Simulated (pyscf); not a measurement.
PySCF, gas phase, ωB97X-D3(BJ)/def2-SVPD geometries.

For the elementary gas-phase step F⁻ (SMILES [F-]) + H₃C–CH₂–CH₂–Cl (SMILES CCCCl) -> HF (SMILES F) + C₃H₆ (SMILES C1CC1) + Cl⁻ (SMILES [Cl-]) (singlet surface; C–H, C–Cl broken, F–H, C–C formed), what barrier and reaction energy does ωB97M-D3(BJ)/def2-TZVPD give, measured from the separated reactants?

ΔE‡ = 8.9 kcal/mol, ΔE = -12.5 kcal/mol. Zero-point energy shifts the barrier by -3.7 kcal/mol. It is a concerted two-bond exchange, with an imaginary mode of 571i cm⁻¹. On the reactant side the descent ends in a bound adduct, 12.8 kcal/mol under the separated species and 25.3 kcal/mol under the saddle at ωB97X-D3(BJ)/def2-TZVPD. On the product side the descent ends in a bound adduct (not fully relaxed), 13.0 kcal/mol under the separated species and 35.5 kcal/mol under the saddle at ωB97X-D3(BJ)/def2-TZVPD. At ωB97X-D3(BJ)/def2-TZVPD the barrier from the zero used here is 12.6 kcal/mol. cyclopropane lies 6.6 kcal/mol over its isomer H₂C=CH–CH₃ (electronic energy, ωB97M-D3(BJ)/def2-TZVPD). This is the saddle that the search found; another between the same sides may lie lower.
